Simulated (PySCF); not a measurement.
Gas-phase reaction: 5 AlH + AlH(CH3)2 + C4H6 (cyclic) → 6 AlCH3

Computed with PySCF and rigid-rotor harmonic-oscillator thermochemistry at 1 bar. † marks an energy on the PBE0/def2-TZVP geometry and frequencies. All species are closed-shell singlets. B3LYP is the form with VWN-RPA correlation. AlH(CH3)2, AlCH3: computed as isolated molecules; such fragments, hydroxides, amides, oligomers or adducts are transient or little studied in the gas.

| level | ΔH°(298 K), kJ |
|---|---|
| B3LYP/def2-TZVP† | -325 |
| PBE/def2-TZVP† | (withheld) |
| PBE0/def2-QZVP† | (withheld) |
| PBE0/def2-SVP† | -324 |
| LDA/def2-TZVP† | -369 |

**Question.** Some entries are withheld; supply them.

**Answer.** 
- PBE/def2-TZVP†, ΔH°(298 K), kJ: -345
- PBE0/def2-QZVP†, ΔH°(298 K), kJ: -347
